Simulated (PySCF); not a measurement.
Gas-phase reaction: BCl₃.NH₃ + NH₃ ⇌ H₂BNH₂ + 3 Cl + NH₂

Computed with PySCF and rigid-rotor harmonic-oscillator thermochemistry at 1 bar. † marks an energy on the PBE0/def2-TZVP geometry and frequencies; other levels use their own. MP2 and CCSD(T) freeze the core. Open shells (unrestricted): Cl (multiplicity 2, electronic degeneracy 6), NH₂ (multiplicity 2); the rest are closed-shell singlets. Spin-orbit splitting is ignored; it lowers the true energy and changes the entropy of Cl. Adducts (BCl₃.NH₃) have no counterpoise correction, and HF, PBE, BLYP, B3LYP and PBE0 lack dispersion. BCl₃.NH₃, H₂BNH₂: computed as isolated molecules; such fragments, hydroxides, amides, oligomers or adducts are transient or little studied in the gas. MP2 isn't extrapolated to the basis-set limit; its ΔH°(298 K) is 1050.8 kJ in def2-SVP and 1109.8 kJ in def2-TZVPP. CCSD(T) isn't extrapolated to the basis-set limit; its ΔH°(298 K) is 986.0 kJ in def2-SVP and 1026.0 kJ in def2-TZVPP. The harmonic model lacks anharmonicity and excited electronic states, which grow with temperature; levels with a mode under 35 cm⁻¹ are left out. Internal rotation in BCl₃.NH₃ is treated as a harmonic vibration of one conformer, which makes the entropy rough.

```json
[
 {"level": "CCSD(T)/def2-SVP†", "ΔE electronic, kJ": "1018", "ΔH°(298 K), kJ": "986", "ΔS°(298 K), J/K": "404", "ΔG°(1000 K), kJ": "579"},
 {"level": "CCSD(T)/def2-TZVPP†", "ΔE electronic, kJ": "1058", "ΔH°(298 K), kJ": "1026", "ΔS°(298 K), J/K": "404", "ΔG°(1000 K), kJ": "619"},
 {"level": "MP2/def2-SVP†", "ΔE electronic, kJ": "1083", "ΔH°(298 K), kJ": "1051", "ΔS°(298 K), J/K": "404", "ΔG°(1000 K), kJ": "644"},
 {"level": "PBE/def2-SVP", "ΔE electronic, kJ": "1133", "ΔH°(298 K), kJ": "1103", "ΔS°(298 K), J/K": "400", "ΔG°(1000 K), kJ": "701"},
 {"level": "PBE0/def2-QZVP†", "ΔE electronic, kJ": "1089", "ΔH°(298 K), kJ": "1057", "ΔS°(298 K), J/K": "404", "ΔG°(1000 K), kJ": "651"},
 {"level": "PBE0/def2-SVP†", "ΔE electronic, kJ": "1109", "ΔH°(298 K), kJ": "1078", "ΔS°(298 K), J/K": "404", "ΔG°(1000 K), kJ": "671"},
 {"level": "PBE0/def2-TZVP", "ΔE electronic, kJ": "1088", "ΔH°(298 K), kJ": "1056", "ΔS°(298 K), J/K": "404", "ΔG°(1000 K), kJ": "649"},
 {"level": "r2SCAN/def2-TZVP†", "ΔE electronic, kJ": "1090", "ΔH°(298 K), kJ": "1058", "ΔS°(298 K), J/K": "404", "ΔG°(1000 K), kJ": "651"},
 {"level": "LDA/def2-TZVP†", "ΔE electronic, kJ": "1326", "ΔH°(298 K), kJ": "1294", "ΔS°(298 K), J/K": "404", "ΔG°(1000 K), kJ": "888"},
 {"level": "ωB97M-V/def2-TZVP†", "ΔE electronic, kJ": "1105", "ΔH°(298 K), kJ": "1073", "ΔS°(298 K), J/K": "404", "ΔG°(1000 K), kJ": "666"}
]
```
ΔH° is lowest at CCSD(T)/def2-SVP† and highest at LDA/def2-TZVP†. No reference value is set beside these.
